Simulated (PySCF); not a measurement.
Rock-salt LiH: correlation energy from several methods in one and the same small orbital space (PySCF; 8 atoms at the zone centre, 8 electrons in 72 orbitals, empty ones MP2 natural orbitals of a DZ basis, lattice constant set to 3.9609 Å). Its volume lies 7 % below that of the crystal's usual cell. It tests the methods against each other and lies far from the crystal's limit.

```
method    E_corr (eV per atom)  share of CCSDT(Q) (%)  difference (meV)
--------  --------------------  ---------------------  ----------------
MP2                    -0.3502                   73.7               125
CCSD                   -0.4689                   98.7                 6
CCSD(T)                -0.4735                   99.6                 2
CCSDT                  -0.4751                  100.0                 0
CCSDT(Q)               -0.4752                  100.0                 0
```

MP2, (T) and (Q) use filled levels shifted down by the Madelung term, which in so small a cell is a large part of the gap, so these rows hang on it.

CCSDT(Q) is the highest level reached here, not an exact value.
